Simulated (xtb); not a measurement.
xtb input:

```bash
xtb mol.xyz --gfn 2 --sp --chrg 0 --uhf 2
```
mol.xyz:
```
8

C      0.00340141    -0.00638779    -1.24205632
Si    -0.00173623     0.00326060     0.63399891
H      0.01183572    -1.02821844    -1.62563804
H     -0.88242631     0.49513333    -1.63592148
H      0.88398944     0.50792232    -1.63114986
H     -0.01319887     1.39426270     1.14918674
H     -1.20047879    -0.69691575     1.15669009
H      1.20417751    -0.67950585     1.16318579
```

**Question.** Which total energy does the run end on?

**Answer.** -6.66687 Eh (GFN2-xTB).
